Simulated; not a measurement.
## TeBr2: from a trial structure to a relaxed crystal

Method: DFT PBE, scalar-relativistic, plane waves, PAW. Cutoff 420 eV, Γ-centred k mesh, Gaussian smearing, no spin polarisation in the final step.

The start puts TeBr2 on the fluorite structure type (Fm-3m, No. 225), with Te in place of Ca, Br in place of F, at a guessed volume.

```
Te Br
1.0
     0.00000    4.16769    4.16769
     4.16769    0.00000    4.16769
     4.16769    4.16769    0.00000
Te Br
1 2
Cartesian
  0.0000 0.0000 0.0000
  2.0838 2.0838 2.0838
  6.2515 6.2515 6.2515
```

Cell and atoms relax at zero pressure; the relaxation can't lower the symmetry of the start. After a coarse first stage the cell is made exact in the group found at 0.06 Å.

Formation energies are uncorrected and refer to the elements' standard structures at the same level.

(1) Which crystal results?

(2) What are its volume, energy, density and gap?

Answers

(1) It keeps Fm-3m (No. 225). The result has the fluorite structure. Conventional cell: a = 7.328 Å. Te is coordinated by 8 Br at 3.17 Å; Br has 4 Te at 3.17 Å and 6 Br at 3.66 Å.

```
Te Br
1.0
     0.00000    3.66386    3.66386
     3.66386    0.00000    3.66386
     3.66386    3.66386    0.00000
Te Br
1 2
Cartesian
  0.0000 0.0000 0.0000
  1.8319 1.8319 1.8319
  5.4958 5.4958 5.4958
```

(2) The volume per atom is 32.79 Å³ and the density is 4.85 g/cm³. The energy over the elements is 0.25 eV/atom and the gap on the 12×12×12 mesh is 0 eV (a metal).

The final run used a 12×12×12 mesh on its 3-atom cell and 0.10 eV smearing. For metals, differences of a few meV/atom aren't resolved. Spin–orbit coupling is left out. Symmetry constrained the relaxation, so the result can be a saddle point.

Cost: 3 runs of about 0.73 core-minutes in all, on Arm Neoverse V1 (shared hosts).